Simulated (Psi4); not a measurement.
# C2HFN+ (SMILES Fc1[cH+]n1) at HF/6-311+G(d,p) (sweep point 7)

What is the vertical ionisation energy of C2HFN+ at HF/6-311+G** (sweep point 7)? 

The calculation is run with Psi4 1.11.

## (1) The system as given

The species is C2HFN+ (5 atoms), meant as a singlet with charge +1. As SMILES, `Fc1[cH+]n1`. Geometry: relaxed at GFN2-xTB.

Bond lengths: F1–C2 1.237 Å, C2–C3 1.374 Å, C2–N4 1.339 Å, C3–N4 1.333 Å, C3–H5 1.083 Å. Angles: F1–C2–C3 154.3°, F1–C2–N4 146.9°, C3–C2–N4 58.8°, C2–C3–N4 59.3°, C2–N4–C3 61.9°, C2–C3–H5 155.9°, N4–C3–H5 144.8°.

## (2) A single-point energy at HF/6-311+G(d,p) (sweep point 7)

Input file input.in:

```
memory 1600 mb

molecule molecule1 {
  1 1
  F      0.149560    -1.546570     1.034770
  C     -0.050600    -0.614570     0.246480
  C      0.095300     0.673310    -0.210680
  N     -0.656780    -0.204000    -0.874210
  H      0.462520     1.691830    -0.196360
  units angstrom
  symmetry c1
}

set basis 6-311+G**
set puream true
set scf_type pk

result = energy('scf')
```

Run with:

```bash
psi4 -n 1 input.in input.out
```

input.out (excerpt; [...] marks lines left out):

```text
[...]
  Running in c1 symmetry.
[...]
  Nuclear repulsion =  102.200524174314381
[...]
  Multiplicity = 1
[...]
  Nalpha       = 14
  Nbeta        = 14
[...]
    Number of basis functions: 94
[...]
   @RHF iter   1:  -229.77986345189964   -8.54563e-02   4.04959e-03 DIIS/ADIIS
[...]
   @RHF iter   9:  -229.85338630162627   -4.58923e-08   8.57393e-07 DIIS
[...]
    Orbital Energies [Eh]
    ---------------------
    Doubly Occupied:
       1A    -26.667092     2A    -15.959630     3A    -11.739356
       4A    -11.657444     5A     -2.010018     6A     -1.708780
       7A     -1.188640     8A     -1.165265     9A     -1.061346
      10A     -1.041364    11A     -1.022310    12A     -0.909191
      13A     -0.839321    14A     -0.764684
[...]
  @RHF Final Energy:  -229.85338630162627
   => Energetics <=
    Nuclear Repulsion Energy =            102.2005241743143813
    One-Electron Energy =                -508.6388041948660543
    Two-Electron Energy =                 176.5848937189254286
    Total Energy =                       -229.8533863016262728
[...]
 Multipole Moments:
 ------------------------------------------------------------------------------------
     Multipole            Electronic (a.u.)      Nuclear  (a.u.)        Total (a.u.)
 ------------------------------------------------------------------------------------
 L = 1.  Multiply by 2.5417464519 to convert [e a0] to [Debye]
 Dipole X            :          0.1664687            0.2936069            0.4600756
 Dipole Y            :         -1.5494580            3.0410754            1.4916174
 Dipole Z            :          1.0611995           -1.1565381           -0.0953386
 Magnitude           :                                                    1.5638674
[...]
```

Wall time 2.3 s (1 thread of Intel Xeon Platinum 8488C (Sapphire Rapids), shared host); peak memory 0.34 GiB.

## (3) Doublet [C2HFN]2+, same level

Input file calc.inp:

```
memory 1600 MB

molecule system {
  2 2
  F      0.149560    -1.546570     1.034770
  C     -0.050600    -0.614570     0.246480
  C      0.095300     0.673310    -0.210680
  N     -0.656780    -0.204000    -0.874210
  H      0.462520     1.691830    -0.196360
  symmetry c1
}

set globals {
  basis 6-311+G**
  reference uhf
  puream true
  scf_type pk
  maxiter 150
}

result, w = energy('hf', return_wfn=True)
```

Run with:

```bash
psi4 calc.inp calc.out -n 1
```

calc.out (excerpt; [...] marks lines left out):

```text
[...]
  Running in c1 symmetry.
[...]
  Nuclear repulsion =  102.200524174314381
[...]
  Multiplicity = 2
[...]
  Nalpha       = 14
  Nbeta        = 13
[...]
    Number of basis functions: 94
[...]
   @UHF iter   1:  -229.00499571482035    6.89411e-01   5.12602e-03 ADIIS/DIIS
[...]
   @UHF iter  16:  -229.15183597344176   -4.25204e-08   7.22099e-07 DIIS
[...]
   @S^2 Observed:                8.152261543E-01
[...]
    Orbital Energies [Eh]
    ---------------------
    Alpha Occupied:
       1A    -26.959635     2A    -16.388428     3A    -12.103153
       4A    -12.012806     5A     -2.290745     6A     -2.085382
       7A     -1.546983     8A     -1.481120     9A     -1.409470
      10A     -1.329240    11A     -1.319755    12A     -1.267844
      13A     -1.198768    14A     -1.156670
    Alpha Virtual:
      15A     -0.529984    16A     -0.421573    17A     -0.333566
      18A     -0.279198    19A     -0.269787    20A     -0.238364
      21A     -0.232284    22A     -0.216807    23A     -0.206027
      24A     -0.165761    25A     -0.164625    26A     -0.145972
[...]
  @UHF Final Energy:  -229.15183597344176
   => Energetics <=
    Nuclear Repulsion Energy =            102.2005241743143813
    One-Electron Energy =                -499.1813835927672471
    Two-Electron Energy =                 167.8290234450110745
    Total Energy =                       -229.1518359734417629
  UHF NO Occupations:
  HONO-2 :   12  A 1.9958918
  HONO-1 :   13  A 1.9724350
[...]
 Multipole Moments:
 ------------------------------------------------------------------------------------
     Multipole            Electronic (a.u.)      Nuclear  (a.u.)        Total (a.u.)
 ------------------------------------------------------------------------------------
 L = 1.  Multiply by 2.5417464519 to convert [e a0] to [Debye]
 Dipole X            :         -0.1925047            0.2936069            0.1011021
 Dipole Y            :         -0.8161274            3.0410754            2.2249479
 Dipole Z            :          0.1402433           -1.1565381           -1.0162948
 Magnitude           :                                                    2.4481565
[...]
```

Wall time 2.9 s (1 thread of Intel Xeon Platinum 8488C (Sapphire Rapids), shared host); peak memory 0.34 GiB.

## (4) What came out

Level: HF/6-311+G** (sweep point 7).

| quantity | value |
| --- | --- |
| singlet C2HFN+: total energy | -229.85339 Eh |
| singlet C2HFN+: HOMO energy | -20.81 eV |
| singlet C2HFN+: LUMO energy | -5.00 eV |
| singlet C2HFN+: HOMO–LUMO gap | 15.81 eV |
| doublet [C2HFN]2+: total energy | -229.15184 Eh |
| doublet [C2HFN]2+: HOMO energy (highest over α and β) | -31.47 eV |
| doublet [C2HFN]2+: LUMO energy (lowest over α and β) | -17.17 eV |
| doublet [C2HFN]2+: ⟨S²⟩ | 0.815 |
| vertical ionisation energy (to the doublet dication) | 19.090 eV |

The vertical ionisation energy comes to 19.09 eV (1842 kJ/mol). −ε(HOMO) before ionisation, 20.81 eV, is 1.72 eV above this ionisation energy.
